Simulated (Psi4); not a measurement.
# B3LYP/6-31G(d) (Cartesian functions) run of SiNH5 (SMILES [SiH3]N)

What is the vertical singlet–triplet gap of SiNH5 at B3LYP/6-31G* (Cartesian functions)? 

The results are computed with Psi4 1.11.

### 1 The structure to begin with

The species is SiNH5 (7 atoms), meant as a singlet with charge 0. SMILES: `[SiH3]N`. Geometry: relaxed at PBE0-D4/def2-TZVP.

Bond lengths: Si1–N2 1.720 Å, Si1–H3 1.486 Å, Si1–H4 1.486 Å, Si1–H5 1.494 Å, N2–H6 1.007 Å, N2–H7 1.007 Å. Angles: Si1–N2–H6 119.6°, Si1–N2–H7 119.6°, N2–Si1–H3 107.9°, N2–Si1–H4 107.9°, N2–Si1–H5 116.0°, H6–N2–H7 110.7°, H3–Si1–H4 110.5°, H3–Si1–H5 107.3°, H4–Si1–H5 107.3°.

### 2 The energy at B3LYP/6-31G(d) (Cartesian functions)

File input.dat:

```
memory 2.2 GB

molecule molecule1 {
  0 1
  Si    -0.413010    -0.292700    -0.422350
  N      0.611760     0.348670     0.801280
  H     -0.018320    -1.706330    -0.653330
  H     -1.813170    -0.217090     0.068940
  H     -0.367930     0.402730    -1.743970
  H      0.391580     1.238230     1.219480
  H      1.609100     0.226510     0.729930
  units angstrom
  symmetry c1
}

set reference rks
set puream false
set e_convergence 1e-09
set d_convergence 1e-08
set scf_type pk
set dft_radial_points 99
set dft_spherical_points 590

E, wfn = energy("b3lyp/6-31G*", return_wfn=True)
oeprop(wfn, "QUADRUPOLE", "MAYER_INDICES", "DIPOLE")
print_variables()
```

Run with:

```sh
$ psi4 input.dat output.dat -n 1
```

output.dat, cut to the lines that bear on the results:

```text
[...]
  Running in c1 symmetry.
[...]
  Nuclear repulsion =   64.839844758789525
[...]
  Multiplicity = 1
[...]
  Nalpha       = 13
  Nbeta        = 13
[...]
    Number of basis functions: 44
[...]
   @RKS iter   1:  -347.02160048861202   -2.14238e-01   1.67359e-02 DIIS/ADIIS
[...]
   @RKS iter  10:  -347.26149054423092   -7.38964e-13   4.26933e-09 DIIS
[...]
    Orbital Energies [Eh]
    ---------------------
    Doubly Occupied:
       1A    -66.129741     2A    -14.312354     3A     -5.279650
       4A     -3.638590     5A     -3.638052     6A     -3.637469
       7A     -0.846248     8A     -0.536222     9A     -0.490699
      10A     -0.397423    11A     -0.345350    12A     -0.337556
      13A     -0.250752
[...]
  @RKS Final Energy:  -347.26149054423092
   => Energetics <=
    Nuclear Repulsion Energy =             64.8398447587895248
    One-Electron Energy =                -607.3854378277193291
    Two-Electron Energy =                 219.2765586711816468
    DFT Exchange-Correlation Energy =     -23.9924561464828230
    Empirical Dispersion Energy =           0.0000000000000000
    VV10 Nonlocal Energy =                  0.0000000000000000
    Total Energy =                       -347.2614905442309237
[...]
 Multipole Moments:
 ------------------------------------------------------------------------------------
     Multipole            Electronic (a.u.)      Nuclear  (a.u.)        Total (a.u.)
 ------------------------------------------------------------------------------------
 L = 1.  Multiply by 2.5417464519 to convert [e a0] to [Debye]
 Dipole X            :          0.2568279            0.1220526            0.3788804
 Dipole Y            :          0.1289977            0.2767427            0.4057403
 Dipole Z            :          0.3726664           -0.2689404            0.1037261
 Magnitude           :                                                    0.5647431
 L = 2.  Multiply by 1.3450342976 to convert [e a0^2] to [Debye ang]
 Quadrupole XX       :        -54.1305601           39.5061896          -14.6243705
 Quadrupole XY       :        -14.5923949           14.9986427            0.4062478
[...]
```

Run time: 7.8 s. Hardware: 1 thread of Intel Xeon Platinum 8488C (Sapphire Rapids), shared host; peak memory 0.71 GiB.

### 3 The triplet: energy and gradient at UB3LYP/6-31G(d) (Cartesian functions)

File input.in:

```
memory 2.2 GB

molecule system {
  0 3
  Si    -0.413010    -0.292700    -0.422350
  N      0.611760     0.348670     0.801280
  H     -0.018320    -1.706330    -0.653330
  H     -1.813170    -0.217090     0.068940
  H     -0.367930     0.402730    -1.743970
  H      0.391580     1.238230     1.219480
  H      1.609100     0.226510     0.729930
  symmetry c1
  no_reorient
  no_com
}

set globals {
  basis 6-31G*
  reference uks
  puream false
  e_convergence 1e-09
  d_convergence 1e-08
  scf_type pk
  dft_radial_points 99
  dft_spherical_points 590
  maxiter 100
}

E, wfn = gradient('b3lyp', return_wfn=True)
print_variables()
```

Run with:

```sh
$ psi4 -n 1 input.in input.out
```

input.out, cut to the lines that bear on the results:

```text
[...]
  Running in c1 symmetry.
[...]
  Nuclear repulsion =   64.839844758789525
[...]
  Multiplicity = 3
[...]
  Nalpha       = 14
  Nbeta        = 12
[...]
    Number of basis functions: 44
[...]
   @UKS iter   1:  -346.80562072410572    1.74211e-03   1.53791e-02 DIIS/ADIIS
[...]
   @UKS iter  14:  -347.03976596357290   -2.67164e-12   5.66422e-09 DIIS
[...]
   @S^2 Observed:                2.005257326E+00
[...]
  @UKS Final Energy:  -347.03976596357290
   => Energetics <=
    Nuclear Repulsion Energy =             64.8398447587895248
    One-Electron Energy =                -606.1028355886797954
    Two-Electron Energy =                 218.1325674548703262
    DFT Exchange-Correlation Energy =     -23.9093425885530131
    Empirical Dispersion Energy =           0.0000000000000000
    VV10 Nonlocal Energy =                  0.0000000000000000
    Total Energy =                       -347.0397659635728473
[...]
 Multipole Moments:
 ------------------------------------------------------------------------------------
     Multipole            Electronic (a.u.)      Nuclear  (a.u.)        Total (a.u.)
 ------------------------------------------------------------------------------------
 L = 1.  Multiply by 2.5417464519 to convert [e a0] to [Debye]
 Dipole X            :          3.8057801           -3.2098132            0.5959669
 Dipole Y            :          3.6799347           -3.2372142            0.4427205
 Dipole Z            :          1.8580641           -1.2904751            0.5675891
 Magnitude           :                                                    0.9345241
[...]
  -Total Gradient:
     Atom            X                  Y                   Z
    ------   -----------------  -----------------  -----------------
       1        0.052667463362     0.041225218817     0.045797686847
       2       -0.016749907478    -0.013451467143    -0.013878532799
       3       -0.003679374864    -0.002447141472    -0.001441821335
       4       -0.002519172541    -0.003401983418    -0.001898216023
       5       -0.003100179201    -0.004249518738     0.001050646839
       6        0.015434882060    -0.032712203830    -0.026362427905
       7       -0.042053846571     0.015036549097    -0.003266568524
[...]
```

Run time: 19 s. Hardware: 1 thread of Intel Xeon Platinum 8488C (Sapphire Rapids), shared host; peak memory 0.72 GiB.

### 4 Summary of results

Level: B3LYP/6-31G* (Cartesian functions).

| quantity | value |
| --- | --- |
| singlet: total energy | -347.26149 Eh |
| singlet: dipole moment | 1.44 D |
| singlet: HOMO energy | -6.82 eV |
| singlet: LUMO energy | 0.69 eV |
| singlet: HOMO–LUMO gap | 7.52 eV |
| triplet: total energy | -347.03977 Eh |
| triplet: dipole moment | 2.38 D |
| triplet: HOMO energy (highest over α and β) | -1.55 eV |
| triplet: ⟨S²⟩ | 2.005 |
| triplet: largest force on an atom | 4.168 eV/Å |
| vertical energy of the triplet above the singlet | 6.033 eV |

What this shows: At this shape the triplet lies 6.03 eV (582 kJ/mol) above the singlet.
